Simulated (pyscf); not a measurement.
5 gas-phase steps of one pattern: addition across a multiple bond or ene-type step on the singlet surface, Cl–H or F–H broken and B–Cl + H–O or B–F + H–O formed. Structures and frequencies: ωB97X-D3(BJ)/def2-SVP in PySCF. Correlated levels are frozen-core, on RHF or UHF. ΔMP2 is the change of the MP2 total energy from the triple- to the quadruple-zeta basis. Electronic energies in kcal/mol, from the separated reactants; ΔE‡ and ΔE at CCSD(T)/def2-TZVPP + ΔMP2(QZVPP). Rows were drawn at random from the steps of this pattern with a verified saddle, stable references and no exit in the data more than 5 kcal/mol lower.

```csv
row,step,ΔE,ΔE‡
1,O=B–F + HF → HO–B(F)–F,-59.8,6.8
2,HB=O + HF → HO–BH–F,-46.6,13.1
3,O=B–OH + HCl → HO–B(OH)–Cl,-44.3,?
4,O=B–Cl + HCl → HO–B(Cl)–Cl,-38.7,15.7
5,HB=O + HCl -> HO–BH–Cl,-33.6,18.0
```

Fit ΔE‡ = a + b·ΔE to the other rows and predict row 3.

Over the 4 complete rows the means are -44.7 (ΔE) and 13.4 (ΔE‡); least squares gives b = 0.42 and a = 32.2 kcal/mol, with residuals of 0.3 kcal/mol (root mean square; largest 0.5, row 2). For row 3: 32.2 + 0.42 × (-44.3) = 13.6 kcal/mol. The computed barrier is 9.6 kcal/mol, 4.0 under the line. The line follows the 4 fitted rows closely but misses row 3 by far more than their residuals, so a close fit to so few rows doesn't assure the prediction. With both the acid and the group on boron changing between rows, the slope doesn't tell how early or late the saddles are. Each barrier is that of the saddle found. The CCSD(T) − MP2 part came from the unnamed code, without density fitting, on the same reference.
